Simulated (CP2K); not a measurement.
**C3O2 (carbon suboxide) at BLYP-D3(BJ)/DZVP-MOLOPT-SR-GTH (core potential)**

Aim: the energy change on altering one bond length of C3O2 (carbon suboxide) at BLYP-D3(BJ)/DZVP-MOLOPT-SR-GTH (core potential), from 2 runs. 

The calculation is run with CP2K 2026.2.

2 further runs of the same task are left out: 1 that didn't finish, 1 set aside as unsound or not needed.

### 1 The system as given

C3O2: 5 atoms, total charge 0, spin state singlet. As SMILES, `O=C=C=C=O`. The coordinates come from a PBE0-D4/def2-TZVP relaxation.

Bond lengths: O1–C2 1.155 Å, C2–C3 1.272 Å, C3–C4 1.272 Å, C4–O5 1.155 Å. Angles: O1–C2–C3 180.0°, C2–C3–C4 179.9°, C3–C4–O5 180.0°.

### 2 The energy at BLYP-D3(BJ)/DZVP-MOLOPT-SR-GTH (core potential)

mol.inp

```
&GLOBAL
  PROJECT_NAME mol
  RUN_TYPE ENERGY
  PRINT_LEVEL MEDIUM
&END GLOBAL

&FORCE_EVAL
  METHOD Quickstep
  &DFT
    BASIS_SET_FILE_NAME BASIS_MOLOPT
    POTENTIAL_FILE_NAME GTH_POTENTIALS
    &QS
      METHOD GPW
      EPS_DEFAULT 1.0E-10
    &END QS
    ! plane-wave cutoff in Ry
    &MGRID
      CUTOFF 400
      REL_CUTOFF 50
      NGRIDS 4
    &END MGRID
    ! isolated system
    &POISSON
      PERIODIC NONE
      POISSON_SOLVER MULTIPOLE
    &END POISSON
    ! SCF settings
    &SCF
      SCF_GUESS ATOMIC
      EPS_SCF 1.0E-06
      MAX_SCF 30
      &OT
        MINIMIZER CG
        PRECONDITIONER FULL_ALL
      &END OT
      &OUTER_SCF
        EPS_SCF 1.0E-06
        MAX_SCF 10
      &END OUTER_SCF
    &END SCF
    ! functional
    &XC
      &XC_FUNCTIONAL BLYP
      &END XC_FUNCTIONAL
      &VDW_POTENTIAL
        POTENTIAL_TYPE PAIR_POTENTIAL
        &PAIR_POTENTIAL
          TYPE DFTD3(BJ)
          PARAMETER_FILE_NAME dftd3.dat
          REFERENCE_FUNCTIONAL BLYP
          R_CUTOFF 15
        &END PAIR_POTENTIAL
      &END VDW_POTENTIAL
    &END XC
    ! extra output
    &PRINT
      &MOMENTS
        PERIODIC F
        REFERENCE COM
        MAX_MOMENT 1
      &END MOMENTS
      &MO_CUBES
        NLUMO 5
        NHOMO -1
        WRITE_CUBE F
      &END MO_CUBES
      &HIRSHFELD OFF
      &END HIRSHFELD
    &END PRINT
  &END DFT
  &SUBSYS
    ! vacuum box
    &CELL
      ABC 7.6 11.1 9.5
      PERIODIC NONE
    &END CELL
    &COORD
      SCALED T
      O    0.53929605   0.31512162   0.63276842
      C    0.52046711   0.40312162   0.56957895
      C    0.49971711   0.49998649   0.50003158
      C    0.47929605   0.59686036   0.43044211
      O    0.46070395   0.68487838   0.36723158
    &END COORD
    &KIND O
      BASIS_SET DZVP-MOLOPT-SR-GTH-q6
      POTENTIAL GTH-BLYP-q6
    &END KIND
    &KIND C
      BASIS_SET DZVP-MOLOPT-SR-GTH-q4
      POTENTIAL GTH-BLYP-q4
    &END KIND
  &END SUBSYS
&END FORCE_EVAL
```

The run is started by

```bash
OMP_NUM_THREADS=1 cp2k.psmp -i mol.inp > mol.out 2>&1
```

What it wrote, shortened:

```text
CP2K| version string:                                       CP2K version 2026.2
[...]
 GLOBAL| Method name                                                        CP2K
[...]
 GLOBAL| Run type                                                         ENERGY
[...]
 DFT| Spin restricted Kohn-Sham (RKS) calculation                            RKS
 DFT| Multiplicity                                                             1
[...]
 DFT| Charge                                                                   0
[...]
 FUNCTIONAL| BECKE88:
 FUNCTIONAL| LYP:
[...]
 QS| Method:                                                                 GPW
[...]
 QS| Density cutoff [a.u.]:                                                200.0
[...]
 QS| Relative density cutoff [a.u.]:                                        25.0
[...]
                             - Atoms:                                          5
[...]
                             - Spherical basis functions:                     65
[...]
 Number of electrons:                                                         24
[...]
     1 OT CG       0.15E+00    0.5     0.19485824       -46.9086394848 -4.69E+01
[...]
    28 OT CG       0.64E-01    0.6     0.00000081       -48.9811425803 -3.52E-11
  *** SCF run converged in    28 steps ***
[...]
  Overlap energy of the core charge distribution:               0.00001014360463
  Self energy of the core charge distribution:               -123.49230376630923
  Core Hamiltonian energy:                                     36.25379652316403
  Hartree energy:                                              50.27320391815878
  Exchange-correlation energy:                                -12.00937118097407
  Dispersion energy:                                           -0.00647821796575
  Total energy:                                               -48.98114258032162
[...]
                     Mulliken Population Analysis
 #  Atom  Element  Kind  Atomic population                           Net charge
       1     O        1          6.211751                             -0.211751
       2     C        2          3.709071                              0.290929
       3     C        2          4.158317                             -0.158317
       4     C        2          3.709087                              0.290913
       5     O        1          6.211773                             -0.211773
 # Total charge                             24.000000                 -0.000000
[...]
  Dipole moment [Debye]
    X= -0.3899594E-03 Y= -0.5728360E-03 Z=  0.2242785E-03  Total=      0.0007284
[...]
 HOMO - LUMO gap [eV] :    4.564558
 ENERGY| Total FORCE_EVAL ( QS ) energy [hartree]            -48.981142580321617
[...]
```

It took 26 s on 1 thread of Arm Neoverse V2, shared host; peak memory 0.69 GiB.

### 3 The distorted shape

calc.inp

```
&global
    project_name calc
    run_type ENERGY
    print_level MEDIUM
&end global

&force_eval
    method QUICKSTEP
    &dft
        basis_set_file_name BASIS_MOLOPT
        potential_file_name GTH_POTENTIALS
        &qs
            method GPW
            eps_default 1.0E-10
        &end qs
        &mgrid
            cutoff 400
            rel_cutoff 50
            ngrids 4
        &end mgrid
        &poisson
            periodic NONE
            poisson_solver MULTIPOLE
        &end poisson
        &scf
            scf_guess ATOMIC
            eps_scf 1.0E-06
            max_scf 80
            added_mos 5
            &diagonalization
                algorithm STANDARD
            &end diagonalization
            &mixing
                method PULAY_MIXING
                alpha 0.3
                nbuffer 4
            &end mixing
        &end scf
        &xc
            &xc_functional BLYP
            &end xc_functional
            &vdw_potential
                potential_type PAIR_POTENTIAL
                &pair_potential
                    type DFTD3(BJ)
                    parameter_file_name dftd3.dat
                    reference_functional BLYP
                    r_cutoff 15
                &end pair_potential
            &end vdw_potential
        &end xc
        &print
            &moments
                periodic F
                reference COM
                max_moment 1
            &end moments
            &mo ON
                energies T
                occupation_numbers T
                ndigits 6
                &each
                    qs_scf 0
                &end each
                add_last NUMERIC
            &end mo
            &hirshfeld OFF
            &end hirshfeld
        &end print
    &end dft
    &subsys
        &cell
            abc 7.7 11.9 10
            periodic NONE
        &end cell
        &coord
            O      4.205888     3.507148     6.501410
            C      3.948312     5.265353     5.420890
            C      3.790612     6.340552     4.760190
            C      3.635412     7.415852     4.099090
            O      3.494112     8.392852     3.498590
        &end coord
        &kind O
            basis_set DZVP-MOLOPT-SR-GTH-q6
            potential GTH-BLYP-q6
        &end kind
        &kind C
            basis_set DZVP-MOLOPT-SR-GTH-q4
            potential GTH-BLYP-q4
        &end kind
    &end subsys
&end force_eval
```

The run is started by

```bash
OMP_NUM_THREADS=1 cp2k.psmp -i calc.inp > calc.out 2>&1
```

What it wrote, shortened:

```text
CP2K| version string:                                       CP2K version 2026.2
[...]
 GLOBAL| Method name                                                        CP2K
[...]
 GLOBAL| Run type                                                         ENERGY
[...]
 DFT| Spin restricted Kohn-Sham (RKS) calculation                            RKS
 DFT| Multiplicity                                                             1
[...]
 DFT| Charge                                                                   0
[...]
 FUNCTIONAL| BECKE88:
 FUNCTIONAL| LYP:
[...]
 QS| Method:                                                                 GPW
[...]
 QS| Density cutoff [a.u.]:                                                200.0
[...]
 QS| Relative density cutoff [a.u.]:                                        25.0
[...]
                             - Atoms:                                          5
[...]
                             - Spherical basis functions:                     65
[...]
 Number of electrons:                                                         24
[...]
     1 NoMix/Diag. 0.30E+00    0.7     1.00981416       -48.2759584161 -4.83E+01
[...]
    72 Pulay/Diag. 0.30E+00    0.8     0.00000085       -48.7248622506  9.73E-06
  *** SCF run converged in    72 steps ***
[...]
  Overlap energy of the core charge distribution:               0.00000839033190
  Self energy of the core charge distribution:               -123.49230376630923
  Core Hamiltonian energy:                                     35.27869097356469
  Hartree energy:                                              51.19899222468867
  Exchange-correlation energy:                                -11.70360044207411
  Dispersion energy:                                           -0.00664963081552
  Total energy:                                               -48.72486225061360
[...]
  Dipole moment [Debye]
    X= -0.5396892E+00 Y=  0.3630350E+01 Z= -0.2243331E+01  Total=      4.3015391
 ENERGY| Total FORCE_EVAL ( QS ) energy [hartree]            -48.724862250613597
[...]
```

Wall time 59 s (1 thread of Arm Neoverse V2, shared host); peak memory 1 GiB.

### 4 Outcome

Level: BLYP-D3(BJ)/DZVP-MOLOPT-SR-GTH (core potential).

```
                                                         quantity          value
                                        first shape: total energy   -48.98114 Eh
                                       first shape: dipole moment         0.00 D
                                         first shape: HOMO energy       -7.02 eV
                                         first shape: LUMO energy       -2.45 eV
                                       first shape: HOMO–LUMO gap        4.56 eV
                                   first shape: dispersion energy  -17.01 kJ/mol
                                    distorted shape: total energy   -48.72486 Eh
                                   distorted shape: dipole moment         4.30 D
                                     distorted shape: HOMO energy       -6.19 eV
                                     distorted shape: LUMO energy       -4.86 eV
                                   distorted shape: HOMO–LUMO gap        1.33 eV
                               distorted shape: dispersion energy  -17.46 kJ/mol
energy change with the O1–C2 bond stretched from 1.155 to 2.080 Å       6.974 eV
```

One bond (distorted shape) is far stretched, which a spin-restricted single reference describes badly; a broken-symmetry solution may lie lower. With the O1–C2 bond stretched from 1.155 to 2.080 Å the energy rises by 6.97 eV (673 kJ/mol). The first shape isn't relaxed at this level, so the change isn't measured from a minimum. A restricted reference can't describe the breaking bond well at this length.
